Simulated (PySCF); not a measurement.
# One shape, several levels: C4H10O (2-butanol)

Aim: a comparison of 3 runs (HF/def2-SVP, PBE0/def2-SVP, B3LYP/def2-TZVP) of C4H10O (2-butanol). Input form: a Python script.

Program for the calculation: PySCF 2.14.0.

### Step 1. Starting point

The species is C4H10O (15 atoms), meant as a singlet with charge 0. SMILES: `CCC(C)O`. The shape is that of a PBE0-D4/def2-TZVP optimisation. This is one conformer, not always the lowest.

Bond lengths: C1–C2 1.519 Å, C2–C3 1.522 Å, C3–C4 1.511 Å, C3–O5 1.419 Å, C1–H6 1.092 Å, C1–H7 1.094 Å, C1–H8 1.094 Å, C2–H9 1.096 Å, C2–H10 1.095 Å, C3–H11 1.103 Å, C4–H12 1.093 Å, C4–H13 1.092 Å, C4–H14 1.091 Å, O5–H15 0.960 Å. Some angles: C1–C2–C3 113.7°, C2–C3–C4 112.1°, C2–C3–O5 111.8°, C4–C3–O5 106.6°, C1–C2–H9 110.1°, C1–C2–H10 109.5°, C3–C2–H9 108.3°, C3–C2–H10 108.1°, C2–C1–H6 111.3°, C2–C1–H7 111.3°.

### Step 2. Energy and forces at HF/def2-SVP (run 1)

File calc.py:

```python
from pyscf import gto, scf

molecule = gto.Mole()
molecule.atom = '''
C   -0.341680   1.889820   0.148840
C    0.246250   0.555410   0.574300
C    0.032720  -0.557700  -0.441620
C    0.638430  -1.865130   0.011870
O   -1.345840  -0.807320  -0.668040
H   -0.112200   2.673510   0.873520
H    0.056600   2.209210  -0.819210
H   -1.431990   1.846250   0.069360
H   -0.189870   0.239360   1.528330
H    1.323680   0.665300   0.738080
H    0.507880  -0.255170  -1.389540
H    0.176750  -2.188110   0.948290
H    1.713180  -1.758160   0.172670
H    0.473090  -2.642210  -0.735990
H   -1.747030  -0.005060  -1.010840
'''
molecule.basis = 'def2-svp'
molecule.max_memory = 1860
molecule.spin = 0
molecule.verbose = 4
molecule.charge = 0
molecule.build()

mf = scf.RHF(molecule)
mf.conv_tol = 1e-10
mf.kernel()
if not mf.converged:
    mf = mf.newton().run(mf.mo_coeff, mf.mo_occ)

etot = mf.e_tot
print('Final energy', etot)
grad = mf.nuc_grad_method().kernel()
mf.analyze()
```

Launch:

```console
OMP_NUM_THREADS=1 python calc.py
```

Log:

```text
PySCF version 2.14.0

[... 88 lines left out ...]
DFT Exchange-Correlation Energy =      -32.569877694068339
[... 16 lines left out ...]
MO #15  energy= -0.548934600586455 occ= 2
[... 14 lines left out ...]
MO #30  energy= 0.299303481012962  occ= 0
[... 14 lines left out ...]
MO #45  energy= 0.866488717037051  occ= 0
[... 14 lines left out ...]
MO #60  energy= 1.21364693297282   occ= 0
[... 14 lines left out ...]
MO #75  energy= 1.90256484870353   occ= 0
[... 14 lines left out ...]
MO #90  energy= 2.25666760567691   occ= 0
[... 14 lines left out ...]
MO #105 energy= 2.94279587704088   occ= 0
[... 14 lines left out ...]
MO #120 energy= 4.21216179162441   occ= 0
[... 138 lines left out ...]
Dipole moment(X, Y, Z, Debye):  0.87017,  1.56720, -0.15497
```

It took 44 s on 1 thread of Intel Xeon at 2.50GHz (Skylake/Cascade Lake), shared host; peak memory 0.32 GiB.

### Step 3. Energy and gradient at PBE0/def2-SVP (run 2)

File start.xyz:

```xyz
15

C     -0.341680     1.889820     0.148840
C      0.246250     0.555410     0.574300
C      0.032720    -0.557700    -0.441620
C      0.638430    -1.865130     0.011870
O     -1.345840    -0.807320    -0.668040
H     -0.112200     2.673510     0.873520
H      0.056600     2.209210    -0.819210
H     -1.431990     1.846250     0.069360
H     -0.189870     0.239360     1.528330
H      1.323680     0.665300     0.738080
H      0.507880    -0.255170    -1.389540
H      0.176750    -2.188110     0.948290
H      1.713180    -1.758160     0.172670
H      0.473090    -2.642210    -0.735990
H     -1.747030    -0.005060    -1.010840
```

File input.py:

```python
import pyscf.grad
from pyscf import gto, dft

mol = gto.M(
    atom='start.xyz',
    basis='def2-svp',
    max_memory=1860,
    charge=0,
    verbose=4,
)

calc0 = dft.RKS(mol, xc='pbe0')
calc0.conv_tol = 1e-10
calc0.grids.level = 5
calc0.kernel()
if not calc0.converged:
    calc0 = calc0.newton().run(calc0.mo_coeff, calc0.mo_occ)

e_final = calc0.e_tot
print('E(%s) = %.9f' % ('PBE0', e_final))
grad = calc0.Gradients().kernel()
calc0.analyze()
```

Launch:

```console
OMP_NUM_THREADS=1 python input.py
```

Log:

```text
PySCF version 2.14.0

[... 102 lines left out ...]
DFT Exchange-Correlation Energy =      -33.771529067342200
[... 16 lines left out ...]
MO #15  energy= -0.397287283000334 occ= 2
[... 14 lines left out ...]
MO #30  energy= 0.178422350519709  occ= 0
[... 14 lines left out ...]
MO #45  energy= 0.644604068196752  occ= 0
[... 14 lines left out ...]
MO #60  energy= 0.988753481990624  occ= 0
[... 14 lines left out ...]
MO #75  energy= 1.63665507089889   occ= 0
[... 14 lines left out ...]
MO #90  energy= 1.9726742599363    occ= 0
[... 14 lines left out ...]
MO #105 energy= 2.62157208230102   occ= 0
[... 14 lines left out ...]
MO #120 energy= 3.82000045221707   occ= 0
[... 138 lines left out ...]
Dipole moment(X, Y, Z, Debye):  0.68697,  1.42518, -0.16426
```

Run time: 2.7 min. Hardware: 1 thread of Intel Xeon at 2.50GHz (Skylake/Cascade Lake), shared host; peak memory 1.3 GiB.

### Step 4. Energy and gradient at B3LYP/def2-TZVP (run 3)

File job.py:

```python
import pyscf.grad
from pyscf import gto, dft

mol = gto.Mole()
mol.atom = '''
C     -0.645682     3.571242     0.281267
C      0.465345     1.049573     1.085270
C      0.061832    -1.053900    -0.834541
C      1.206458    -3.524585     0.022431
O     -2.543269    -1.525614    -1.262413
H     -0.212027     5.052202     1.650714
H      0.106958     4.174802    -1.548083
H     -2.706069     3.488907     0.131071
H     -0.358802     0.452325     2.888125
H      2.501393     1.257235     1.394769
H      0.959754    -0.482201    -2.625850
H      0.334009    -4.134929     1.792008
H      3.237441    -3.322441     0.326299
H      0.894011    -4.993053    -1.390820
H     -3.301408    -0.009562    -1.910211
'''
mol.max_memory = 1860
mol.unit = 'bohr'
mol.verbose = 4
mol.basis = 'def2-tzvp'
mol.build()

mf = dft.RKS(mol)
mf.xc = 'b3lyp'
mf.conv_tol = 1e-10
mf.grids.level = 5
mf.kernel()
if not mf.converged:
    mf = mf.newton().run(mf.mo_coeff, mf.mo_occ)

etot = mf.e_tot
print(f'total energy: {etot:.8f} hartree')
grad = mf.Gradients().kernel()
mf.analyze()
```

Launch:

```console
OMP_NUM_THREADS=1 python job.py
```

Log:

```text
PySCF version 2.14.0

[... 112 lines left out ...]
MO #7   energy= -0.792182880323775 occ= 2
[... 25 lines left out ...]
MO #33  energy= 0.182131921771073  occ= 0
[... 25 lines left out ...]
MO #59  energy= 0.540100906152496  occ= 0
[... 25 lines left out ...]
MO #85  energy= 1.29202887830434   occ= 0
[... 25 lines left out ...]
MO #111 energy= 2.00080881798844   occ= 0
[... 25 lines left out ...]
MO #137 energy= 2.64187347994744   occ= 0
[... 25 lines left out ...]
MO #163 energy= 3.35665528864982   occ= 0
[... 25 lines left out ...]
MO #189 energy= 4.42147689989686   occ= 0
[... 25 lines left out ...]
MO #215 energy= 43.87527345818     occ= 0
[... 233 lines left out ...]
Dipole moment(X, Y, Z, Debye):  0.78994,  1.43432, -0.12141
```

Run time: 11 min. Hardware: 1 thread of Intel Xeon at 2.50GHz (Skylake/Cascade Lake), shared host; peak memory 1.8 GiB.

### Step 5. The series

```
run            level  integration grid  energy (Eh)  dipole moment (D)  HOMO energy (eV)  LUMO energy (eV)  wall time
  1      HF/def2-SVP                 –  -231.985241               1.80            -11.65              4.57       44 s
  2    PBE0/def2-SVP                 5  -233.222588               1.59             -7.48              1.58    2.7 min
  3  B3LYP/def2-TZVP                 5  -233.770198               1.64             -7.47              0.62     11 min
```

### Step 6. What came out

| quantity | value |
| --- | --- |
| run 3: total energy | -233.77020 Eh |
| run 3: dipole moment | 1.64 D |
| run 3: HOMO energy | -7.47 eV |
| run 3: LUMO energy | 0.62 eV |
| run 3: HOMO–LUMO gap | 8.09 eV |
| run 3: largest force on an atom | 0.329 eV/Å |

The dipole moment (its size) runs from 1.59 D (PBE0/def2-SVP) to 1.80 D (HF/def2-SVP). The HOMO–LUMO gap runs from 8.09 eV (B3LYP/def2-TZVP) to 16.22 eV (HF/def2-SVP). The two ends differ in method and basis. Totals of different functionals can't be ranked against each other. All runs together took 14 min, the longest 11 min.
